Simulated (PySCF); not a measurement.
Numbering as in the mapped SMILES `[CH2:1]=[CH:2][O:3][CH:4]=[O:5]`; H(Xn) means a hydrogen on atom n. Ha(C1) is cis to O3; Hb(C1) is trans to O3.

GIAO shifts from PySCF 2.14.0 with density-fitted response routines on PBE0-D3(BJ)/def2-SVP geometries (one conformer, non-relativistic, equivalent nuclei averaged), against TMS at the same level and in the same medium; PCM means IEF-PCM chloroform.

Measured (solution, not stated per compound (mostly CDCl3 or CCl4); Pretsch, Buehlmann, Badertscher, Structure Determination of Organic Compounds, 4th ed. (2009)): H(C2) 7.33, Hb(C1) 4.66, Ha(C1) 4.96 ppm.

Q: Which unscaled values do CAM-B3LYP/pcSseg-2, gas; PBE0/pcSseg-1, PCM; WP04/pcSseg-1, PCM; wB97X-D/pcSseg-1, PCM give, and how close are they?

A: 
```csv
atoms,measured,"CAM-B3LYP/pcSseg-2, gas","PBE0/pcSseg-1, PCM","WP04/pcSseg-1, PCM","wB97X-D/pcSseg-1, PCM"
H(C2),7.33,8.08,7.86,7.60,7.84
Hb(C1),4.66,4.82,5.07,4.90,5.06
Ha(C1),4.96,5.23,5.36,5.15,5.37
```

Mean absolute error for 1H: CAM-B3LYP/pcSseg-2, gas 0.39, PBE0/pcSseg-1, PCM 0.45, WP04/pcSseg-1, PCM 0.23, wB97X-D/pcSseg-1, PCM 0.44 ppm.

Wall times with 9 atoms in the input: WP04/pcSseg-1 NMR shielding, 5.2 s; PBE0/pcSseg-1 NMR shielding, 6.1 s; wB97X-D/pcSseg-1 NMR shielding, 6.3 s; CAM-B3LYP/pcSseg-2 NMR shielding, 25 s. They ran on one thread (processor not recorded). Each time covers all that its run computed.
